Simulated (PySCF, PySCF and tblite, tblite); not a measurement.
# C4H7N: a scan of pyramidal angle, part 3 of 4

PySCF and tblite. Atoms count from 0. Earlier steps stand in the parts before.

## Step 16: Couplings, coordinate held at 52.7: B3LYP/pcJ-1+6-31G*

The job: settings as JSON, then the geometry in Å.

```
{"job": {"kind": "j", "xc": "B3LYP", "basis": {"default": "6-31G*", "H": "pcJ-1", "N": "pcJ-1"}, "nuclei": ["H", "N"], "every": 1, "pop": false}, "charge": 0, "multiplicity": 1}
C      1.906653     0.143444    -0.285327
C      0.856990    -0.660616    -0.335001
N     -0.300273    -0.537332     0.462977
C     -0.911435     0.781006     0.368271
C     -1.495937    -0.348642    -0.351720
H      2.783916    -0.050166    -0.875374
H      1.928823     1.013383     0.348788
H      0.864896    -1.554970    -0.946635
H     -1.393162     1.134335     1.270690
H     -0.384948     1.545864    -0.189634
H     -2.393818    -0.813788     0.035238
H     -1.393540    -0.400158    -1.429250
```

What it wrote:

```text
coarse grid: 9752 points
cycle   1  E = -211.3074215606  dE =  6.844e-01  |g| = 3.739e-01  |ddm| = 2.907e+00
cycle   2  E = -211.3025468209  dE =  4.875e-03  |g| = 3.958e-01  |ddm| = 7.362e-01
cycle   3  E = -211.3439552261  dE = -4.141e-02  |g| = 8.139e-02  |ddm| = 4.025e-01
cycle   4  E = -211.3453729260  dE = -1.418e-03  |g| = 3.814e-02  |ddm| = 1.018e-01
cycle   5  E = -211.3457322507  dE = -3.593e-04  |g| = 8.815e-03  |ddm| = 3.581e-02
cycle   6  E = -211.3457443663  dE = -1.212e-05  |g| = 4.244e-03  |ddm| = 7.978e-03
cycle   7  E = -211.3457479095  dE = -3.543e-06  |g| = 3.414e-04  |ddm| = 2.946e-03
final grid: 93432 points
cycle   8  E = -211.3214972291  dE = -3.982e-05  |g| = 6.042e-03  |ddm| = 2.094e-02
cycle   9  E = -211.3214957699  dE =  1.459e-06  |g| = 6.519e-03  |ddm| = 1.145e-02
cycle  10  E = -211.3215069828  dE = -1.121e-05  |g| = 5.933e-04  |ddm| = 6.049e-03
cycle  11  E = -211.3215070231  dE = -4.033e-08  |g| = 4.017e-04  |ddm| = 7.363e-04
cycle  12  E = -211.3215070603  dE = -3.720e-08  |g| = 7.036e-05  |ddm| = 3.514e-04
cycle  13  E = -211.3215070614  dE = -1.118e-09  |g| = 2.084e-05  |ddm| = 7.629e-05
cycle  14  E = -211.3215070615  dE = -1.042e-10  |g| = 3.531e-06  |ddm| = 1.950e-05
converged SCF energy = -211.3215070615

Indirect spin-spin couplings (Hz)
  i      j    bonds     total        FC       PSO       DSO        SD
  2 N    5 H    3     -3.764    -3.882    -0.005     0.204    -0.082
  2 N    6 H    3     -1.826    -2.028     0.137     0.002     0.062
  2 N    7 H    2     -6.747    -7.013     0.163     0.077     0.025
  2 N    8 H    2     -5.730    -5.599    -0.295     0.104     0.060
  2 N    9 H    2      0.342     0.477    -0.321     0.142     0.043
  2 N   10 H    2     -6.841    -6.711    -0.296     0.105     0.060
  2 N   11 H    2      0.095     0.224    -0.335     0.149     0.057
  5 H    6 H    2     -2.200    -1.507     2.853    -3.546         -
  5 H    7 H    3      8.896     9.414     0.148    -0.666         -
  5 H    8 H    5     -0.354     0.148     1.046    -1.548         -
  5 H    9 H    5     -0.254     0.062     0.515    -0.831         -
  5 H   10 H    5      0.564     1.000     1.075    -1.511         -
  6 H    7 H    3     14.392    15.994     1.721    -3.324         -
  6 H    9 H    5      0.438    -0.108    -1.319     1.865         -
  6 H   10 H    5      0.153     0.534     1.119    -1.500         -
  6 H   11 H    5     -0.163     0.168     0.692    -1.022         -
  7 H    8 H    4      0.278     0.810     1.738    -2.271         -
  7 H    9 H    4     -1.221    -0.735     1.076    -1.562         -
  7 H   10 H    4     -0.224     0.068     0.883    -1.176         -
  8 H    9 H    2     -1.105    -0.332     2.143    -2.916         -
  8 H   10 H    3      6.260     6.418     0.370    -0.528         -
  8 H   11 H    3      3.427     4.378     2.029    -2.980         -
  9 H   10 H    3      3.358     4.301     2.020    -2.963         -
  9 H   11 H    3      7.763     7.898     0.239    -0.374         -
 10 H   11 H    2     -0.490     0.286     2.199    -2.975         -
```

Wall time 22 s (1 thread of Arm Neoverse N1, shared host); peak memory 0.75 GiB.

Key values: HOMO -6.07 eV, LUMO 0.69 eV; dipole 1.52 D.

## Step 17: Couplings, coordinate held at -32.9: B3LYP/pcJ-1+6-31G*

The job: settings as JSON, then the geometry in Å.

```
{"job": {"kind": "j", "xc": "B3LYP", "basis": {"default": "6-31G*", "H": "pcJ-1", "N": "pcJ-1"}, "nuclei": ["H", "N"], "every": 1, "pop": false}, "charge": 0, "multiplicity": 1}
C      2.059478    -0.023240    -0.049513
C      0.964634    -0.588822    -0.548347
N     -0.258855     0.008634    -0.609507
C     -0.996671     0.912426     0.190871
C     -1.607095    -0.339269    -0.357474
H      3.016128    -0.504125    -0.123356
H      2.027792     0.948160     0.412511
H      0.990593    -1.563197    -1.020514
H     -0.793986     0.959037     1.257690
H     -1.237699     1.867310    -0.259691
H     -1.830349    -1.145879     0.336254
H     -2.282474    -0.279939    -1.203157
```

What it wrote:

```text
coarse grid: 9752 points
cycle   1  E = -211.2995710108  dE =  7.605e-01  |g| = 3.953e-01  |ddm| = 2.964e+00
cycle   2  E = -211.2814000094  dE =  1.817e-02  |g| = 4.667e-01  |ddm| = 8.691e-01
cycle   3  E = -211.3410828008  dE = -5.968e-02  |g| = 9.588e-02  |ddm| = 5.117e-01
cycle   4  E = -211.3432652534  dE = -2.182e-03  |g| = 3.855e-02  |ddm| = 1.211e-01
cycle   5  E = -211.3435924824  dE = -3.272e-04  |g| = 1.233e-02  |ddm| = 3.579e-02
cycle   6  E = -211.3436212586  dE = -2.878e-05  |g| = 2.700e-03  |ddm| = 9.034e-03
cycle   7  E = -211.3436226240  dE = -1.365e-06  |g| = 3.339e-04  |ddm| = 2.066e-03
final grid: 93432 points
cycle   8  E = -211.3183216281  dE = -3.682e-05  |g| = 5.680e-03  |ddm| = 1.871e-02
cycle   9  E = -211.3183197366  dE =  1.891e-06  |g| = 6.372e-03  |ddm| = 1.141e-02
cycle  10  E = -211.3183301063  dE = -1.037e-05  |g| = 1.084e-03  |ddm| = 6.233e-03
cycle  11  E = -211.3183303290  dE = -2.227e-07  |g| = 3.493e-04  |ddm| = 1.035e-03
cycle  12  E = -211.3183303547  dE = -2.572e-08  |g| = 1.082e-04  |ddm| = 3.347e-04
cycle  13  E = -211.3183303575  dE = -2.839e-09  |g| = 1.535e-05  |ddm| = 9.640e-05
cycle  14  E = -211.3183303576  dE = -5.804e-11  |g| = 2.248e-06  |ddm| = 1.450e-05
converged SCF energy = -211.3183303576

Indirect spin-spin couplings (Hz)
  i      j    bonds     total        FC       PSO       DSO        SD
  2 N    5 H    3     -6.555    -6.655    -0.016     0.196    -0.079
  2 N    6 H    3     -3.300    -3.499     0.169    -0.018     0.048
  2 N    7 H    2     -6.677    -7.040     0.274     0.063     0.027
  2 N    8 H    2      1.230     1.332    -0.259     0.136     0.021
  2 N    9 H    2     -3.595    -3.506    -0.247     0.106     0.052
  2 N   10 H    2      1.235     1.335    -0.256     0.142     0.015
  2 N   11 H    2     -4.375    -4.297    -0.240     0.108     0.054
  5 H    6 H    2     -1.980    -1.326     2.969    -3.622         -
  5 H    7 H    3      9.093     9.608     0.214    -0.729         -
  5 H    8 H    5     -0.804    -0.436     0.686    -1.054         -
  5 H    9 H    5     -0.997    -0.559     0.905    -1.342         -
  5 H   10 H    5     -0.868    -0.537     0.724    -1.054         -
  5 H   11 H    5     -0.414    -0.034     0.977    -1.356         -
  6 H    7 H    3     14.214    15.784     1.774    -3.345         -
  6 H    8 H    5     -0.190    -0.465    -0.719     0.994         -
  6 H    9 H    5     -0.599    -0.583    -0.063     0.047         -
  6 H   10 H    5     -0.734    -0.442     0.709    -1.001         -
  6 H   11 H    5     -0.610    -0.283     1.018    -1.346         -
  7 H    8 H    4     -1.132    -0.668     1.252    -1.716         -
  7 H    9 H    4     -0.451     0.008     1.584    -2.042         -
  8 H    9 H    2      1.244     2.035     2.184    -2.974         -
  8 H   10 H    3      5.176     5.322     0.237    -0.383         -
  8 H   11 H    3      1.304     2.192     2.034    -2.922         -
  9 H   10 H    3      1.173     2.061     2.034    -2.921         -
  9 H   11 H    3      3.921     4.096     0.421    -0.596         -
 10 H   11 H    2      2.376     3.176     2.214    -3.014         -
```

Run time: 21 s. Hardware: 1 thread of Arm Neoverse N1, shared host; peak memory 0.75 GiB.

This run: HOMO -5.30 eV, LUMO 1.02 eV; dipole 1.46 D.

## Step 18: Couplings, coordinate held at 32.9: B3LYP/pcJ-1+6-31G*

The job: settings as JSON, then the geometry in Å.

```
{"job": {"kind": "j", "xc": "B3LYP", "basis": {"default": "6-31G*", "H": "pcJ-1", "N": "pcJ-1"}, "nuclei": ["H", "N"], "every": 1, "pop": false}, "charge": 0, "multiplicity": 1}
C      2.064654     0.076748    -0.239452
C      0.966362    -0.654864    -0.399778
N     -0.263967    -0.341141     0.096395
C     -1.004557     0.839209     0.343597
C     -1.601314    -0.335533    -0.366310
H      3.022086    -0.280971    -0.567753
H      2.037649     1.033338     0.252598
H      0.994375    -1.620081    -0.890813
H     -1.270343     1.031433     1.376186
H     -0.787759     1.732601    -0.236088
H     -2.294095    -0.983741     0.157330
H     -1.795884    -0.244090    -1.432066
```

What it wrote:

```text
coarse grid: 9752 points
cycle   1  E = -211.2995282663  dE =  7.591e-01  |g| = 3.948e-01  |ddm| = 2.963e+00
cycle   2  E = -211.2816504052  dE =  1.788e-02  |g| = 4.652e-01  |ddm| = 8.663e-01
cycle   3  E = -211.3409420154  dE = -5.929e-02  |g| = 9.566e-02  |ddm| = 5.093e-01
cycle   4  E = -211.3431110052  dE = -2.169e-03  |g| = 3.858e-02  |ddm| = 1.210e-01
cycle   5  E = -211.3434393213  dE = -3.283e-04  |g| = 1.228e-02  |ddm| = 3.584e-02
cycle   6  E = -211.3434678101  dE = -2.849e-05  |g| = 2.712e-03  |ddm| = 9.020e-03
cycle   7  E = -211.3434691883  dE = -1.378e-06  |g| = 3.350e-04  |ddm| = 2.071e-03
final grid: 93432 points
cycle   8  E = -211.3184015217  dE = -3.822e-05  |g| = 5.799e-03  |ddm| = 1.967e-02
cycle   9  E = -211.3183994043  dE =  2.117e-06  |g| = 6.552e-03  |ddm| = 1.173e-02
cycle  10  E = -211.3184103221  dE = -1.092e-05  |g| = 1.186e-03  |ddm| = 6.476e-03
cycle  11  E = -211.3184105972  dE = -2.751e-07  |g| = 3.473e-04  |ddm| = 1.116e-03
cycle  12  E = -211.3184106230  dE = -2.578e-08  |g| = 1.078e-04  |ddm| = 3.396e-04
cycle  13  E = -211.3184106258  dE = -2.792e-09  |g| = 1.510e-05  |ddm| = 9.413e-05
cycle  14  E = -211.3184106258  dE = -5.446e-11  |g| = 1.895e-06  |ddm| = 1.399e-05
converged SCF energy = -211.3184106258

Indirect spin-spin couplings (Hz)
  i      j    bonds     total        FC       PSO       DSO        SD
  2 N    5 H    3     -6.510    -6.618    -0.012     0.196    -0.076
  2 N    6 H    3     -3.246    -3.448     0.169    -0.015     0.049
  2 N    7 H    2     -6.845    -7.206     0.274     0.061     0.026
  2 N    8 H    2     -3.641    -3.555    -0.246     0.106     0.054
  2 N    9 H    2      1.235     1.339    -0.260     0.137     0.019
  2 N   10 H    2     -4.387    -4.307    -0.240     0.109     0.052
  2 N   11 H    2      1.218     1.316    -0.256     0.141     0.017
  5 H    6 H    2     -2.089    -1.440     2.967    -3.616         -
  5 H    7 H    3      9.162     9.672     0.205    -0.715         -
  5 H    8 H    5     -1.011    -0.574     0.906    -1.343         -
  5 H    9 H    5     -0.802    -0.433     0.688    -1.057         -
  5 H   10 H    5     -0.376     0.003     0.975    -1.354         -
  5 H   11 H    5     -0.847    -0.518     0.716    -1.045         -
  6 H    7 H    3     14.269    15.837     1.775    -3.344         -
  6 H    8 H    5     -0.633    -0.604    -0.029     0.001         -
  6 H    9 H    5     -0.186    -0.464    -0.727     1.005         -
  6 H   10 H    5     -0.589    -0.258     1.024    -1.355         -
  6 H   11 H    5     -0.720    -0.433     0.690    -0.977         -
  7 H    8 H    4     -0.484    -0.031     1.576    -2.029         -
  7 H    9 H    4     -1.125    -0.656     1.267    -1.735         -
  8 H    9 H    2      1.179     1.969     2.183    -2.973         -
  8 H   10 H    3      3.941     4.116     0.422    -0.597         -
  8 H   11 H    3      1.228     2.116     2.035    -2.923         -
  9 H   10 H    3      1.247     2.135     2.030    -2.918         -
  9 H   11 H    3      5.178     5.324     0.237    -0.383         -
 10 H   11 H    2      2.338     3.135     2.212    -3.008         -
```

Wall time 21 s (1 thread of Arm Neoverse N1, shared host); peak memory 0.75 GiB.

This run: HOMO -5.31 eV, LUMO 1.02 eV; dipole 1.46 D.

## Step 19: Couplings, coordinate held at -45.1: B3LYP/pcJ-1+6-31G*

The job: settings as JSON, then the geometry in Å.

```
{"job": {"kind": "j", "xc": "B3LYP", "basis": {"default": "6-31G*", "H": "pcJ-1", "N": "pcJ-1"}, "nuclei": ["H", "N"], "every": 1, "pop": false}, "charge": 0, "multiplicity": 1}
C      1.970816    -0.027536     0.004693
C      0.913145    -0.566026    -0.587264
N     -0.277173     0.098401    -0.823372
C     -0.944364     0.913161     0.147467
C     -1.561691    -0.337574    -0.357502
H      2.902449    -0.556912     0.075080
H      1.940430     0.968197     0.412545
H      0.945961    -1.560959    -1.014126
H     -0.561617     0.923197     1.162772
H     -1.309000     1.867557    -0.207314
H     -1.617978    -1.192176     0.308264
H     -2.362090    -0.280016    -1.083546
```

What it wrote:

```text
coarse grid: 9752 points
cycle   1  E = -211.3088979184  dE =  7.188e-01  |g| = 3.816e-01  |ddm| = 2.931e+00
cycle   2  E = -211.2997502728  dE =  9.148e-03  |g| = 4.217e-01  |ddm| = 7.864e-01
cycle   3  E = -211.3473742267  dE = -4.762e-02  |g| = 8.346e-02  |ddm| = 4.393e-01
cycle   4  E = -211.3489119843  dE = -1.538e-03  |g| = 3.843e-02  |ddm| = 1.072e-01
cycle   5  E = -211.3492652275  dE = -3.532e-04  |g| = 1.075e-02  |ddm| = 3.664e-02
cycle   6  E = -211.3492855229  dE = -2.030e-05  |g| = 3.598e-03  |ddm| = 8.604e-03
cycle   7  E = -211.3492880223  dE = -2.499e-06  |g| = 3.139e-04  |ddm| = 2.599e-03
final grid: 93432 points
cycle   8  E = -211.3244012848  dE = -3.485e-05  |g| = 5.935e-03  |ddm| = 1.739e-02
cycle   9  E = -211.3243988755  dE =  2.409e-06  |g| = 6.742e-03  |ddm| = 1.159e-02
cycle  10  E = -211.3244104431  dE = -1.157e-05  |g| = 1.129e-03  |ddm| = 6.442e-03
cycle  11  E = -211.3244107003  dE = -2.572e-07  |g| = 3.531e-04  |ddm| = 1.098e-03
cycle  12  E = -211.3244107279  dE = -2.757e-08  |g| = 9.325e-05  |ddm| = 3.267e-04
cycle  13  E = -211.3244107299  dE = -2.027e-09  |g| = 1.871e-05  |ddm| = 8.653e-05
cycle  14  E = -211.3244107300  dE = -7.742e-11  |g| = 3.959e-06  |ddm| = 1.691e-05
converged SCF energy = -211.3244107300

Indirect spin-spin couplings (Hz)
  i      j    bonds     total        FC       PSO       DSO        SD
  2 N    5 H    3     -4.698    -4.802    -0.014     0.200    -0.082
  2 N    6 H    3     -2.388    -2.595     0.151    -0.009     0.064
  2 N    7 H    2     -7.329    -7.646     0.223     0.070     0.024
  2 N    8 H    2      0.746     0.861    -0.283     0.139     0.030
  2 N    9 H    2     -5.207    -5.105    -0.265     0.105     0.058
  2 N   10 H    2      0.626     0.738    -0.285     0.147     0.027
  2 N   11 H    2     -6.299    -6.206    -0.262     0.103     0.065
  5 H    6 H    2     -2.056    -1.377     2.900    -3.579         -
  5 H    7 H    3      8.851     9.377     0.196    -0.723         -
  5 H    8 H    5     -0.408    -0.063     0.602    -0.948         -
  5 H    9 H    5     -0.578    -0.103     0.985    -1.460         -
  5 H   10 H    5     -0.260     0.047     0.618    -0.926         -
  5 H   11 H    5      0.324     0.734     1.044    -1.454         -
  6 H    7 H    3     14.221    15.812     1.745    -3.337         -
  6 H    8 H    5      0.309    -0.141    -1.109     1.560         -
  6 H    9 H    5     -0.231    -0.169     0.024    -0.085         -
  6 H   10 H    5     -0.254     0.043     0.659    -0.956         -
  7 H    8 H    4     -1.375    -0.896     1.159    -1.637         -
  7 H    9 H    4     -0.207     0.284     1.678    -2.169         -
  7 H   10 H    4     -0.164    -0.267    -0.121     0.224         -
  7 H   11 H    4     -0.233     0.017     0.816    -1.067         -
  8 H    9 H    2      0.094     0.887     2.179    -2.973         -
  8 H   10 H    3      6.681     6.813     0.221    -0.353         -
  8 H   11 H    3      2.435     3.350     2.031    -2.946         -
  9 H   10 H    3      2.268     3.183     2.032    -2.947         -
  9 H   11 H    3      5.056     5.222     0.412    -0.577         -
 10 H   11 H    2      0.955     1.758     2.227    -3.029         -
```

It took 21 s on 1 thread of Arm Neoverse N1, shared host; peak memory 0.75 GiB.

This run: HOMO -5.68 eV, LUMO 0.84 eV; dipole 1.38 D.

## Step 20: Couplings, coordinate held at -16.5: B3LYP/pcJ-1+6-31G*

The job: settings as JSON, then the geometry in Å.

```
{"job": {"kind": "j", "xc": "B3LYP", "basis": {"default": "6-31G*", "H": "pcJ-1", "N": "pcJ-1"}, "nuclei": ["H", "N"], "every": 1, "pop": false}, "charge": 0, "multiplicity": 1}
C      2.112639    -0.008017    -0.101604
C      0.993350    -0.602978    -0.508019
N     -0.247800    -0.075833    -0.407379
C     -1.032442     0.900685     0.233300
C     -1.627076    -0.341103    -0.358725
H      3.069946    -0.462298    -0.268050
H      2.096355     0.951382     0.384205
H      1.008095    -1.568601    -0.998887
H     -0.982281     0.985704     1.316248
H     -1.161200     1.849318    -0.278244
H     -1.992681    -1.112500     0.315831
H     -2.179825    -0.275449    -1.291223
```

What it wrote:

```text
coarse grid: 9752 points
cycle   1  E = -211.2895799339  dE =  7.916e-01  |g| = 4.079e-01  |ddm| = 2.989e+00
cycle   2  E = -211.2621185900  dE =  2.746e-02  |g| = 5.076e-01  |ddm| = 9.463e-01
cycle   3  E = -211.3341319915  dE = -7.201e-02  |g| = 1.060e-01  |ddm| = 5.768e-01
cycle   4  E = -211.3368689734  dE = -2.737e-03  |g| = 3.752e-02  |ddm| = 1.301e-01
cycle   5  E = -211.3371568795  dE = -2.879e-04  |g| = 1.340e-02  |ddm| = 3.447e-02
cycle   6  E = -211.3371929606  dE = -3.608e-05  |g| = 1.983e-03  |ddm| = 9.511e-03
cycle   7  E = -211.3371936651  dE = -7.045e-07  |g| = 3.642e-04  |ddm| = 1.524e-03
final grid: 93432 points
cycle   8  E = -211.3119712343  dE = -3.493e-05  |g| = 5.821e-03  |ddm| = 1.789e-02
cycle   9  E = -211.3119686230  dE =  2.611e-06  |g| = 6.748e-03  |ddm| = 1.214e-02
cycle  10  E = -211.3119800258  dE = -1.140e-05  |g| = 1.304e-03  |ddm| = 6.793e-03
cycle  11  E = -211.3119803663  dE = -3.405e-07  |g| = 3.259e-04  |ddm| = 1.182e-03
cycle  12  E = -211.3119803882  dE = -2.186e-08  |g| = 1.215e-04  |ddm| = 3.339e-04
cycle  13  E = -211.3119803918  dE = -3.605e-09  |g| = 1.219e-05  |ddm| = 1.044e-04
cycle  14  E = -211.3119803918  dE = -3.695e-11  |g| = 1.547e-06  |ddm| = 1.222e-05
converged SCF energy = -211.3119803918

Indirect spin-spin couplings (Hz)
  i      j    bonds     total        FC       PSO       DSO        SD
  2 N    5 H    3     -8.481    -8.581    -0.013     0.194    -0.082
  2 N    6 H    3     -4.151    -4.339     0.182    -0.021     0.028
  2 N    7 H    2     -5.657    -6.046     0.302     0.059     0.028
  2 N    8 H    2      1.016     1.114    -0.251     0.129     0.024
  2 N    9 H    2     -1.478    -1.388    -0.244     0.113     0.041
  2 N   10 H    2      1.001     1.097    -0.247     0.133     0.018
  2 N   11 H    2     -1.864    -1.781    -0.237     0.116     0.038
  5 H    6 H    2     -2.072    -1.444     3.016    -3.644         -
  5 H    7 H    3      9.369     9.869     0.216    -0.715         -
  5 H    8 H    5     -1.247    -0.864     0.750    -1.133         -
  5 H    9 H    5     -1.363    -0.953     0.839    -1.249         -
  5 H   10 H    5     -1.404    -1.061     0.796    -1.140         -
  5 H   11 H    5     -1.160    -0.800     0.905    -1.265         -
  6 H    7 H    3     14.196    15.750     1.794    -3.348         -
  6 H    8 H    5     -0.692    -0.844    -0.432     0.584         -
  6 H    9 H    5     -0.885    -0.917    -0.157     0.188         -
  6 H   10 H    5     -1.175    -0.875     0.794    -1.093         -
  6 H   11 H    5     -1.109    -0.794     0.944    -1.258         -
  7 H    8 H    4     -0.765    -0.308     1.339    -1.795         -
  7 H    9 H    4     -0.507    -0.057     1.482    -1.931         -
  7 H   10 H    4      0.194     0.281     0.331    -0.418         -
  7 H   11 H    4      0.243     0.399     0.533    -0.689         -
  8 H    9 H    2      1.952     2.730     2.175    -2.953         -
  8 H   10 H    3      3.953     4.117     0.281    -0.446         -
  8 H   11 H    3      0.537     1.413     2.038    -2.914         -
  9 H   10 H    3      0.474     1.349     2.038    -2.913         -
  9 H   11 H    3      3.345     3.526     0.385    -0.566         -
 10 H   11 H    2      3.068     3.852     2.194    -2.977         -
```

It took 21 s on 1 thread of Arm Neoverse N1, shared host; peak memory 0.75 GiB.

In short: HOMO -5.06 eV, LUMO 1.19 eV; dipole 1.63 D.

(Part 3 of 4 ends here.)
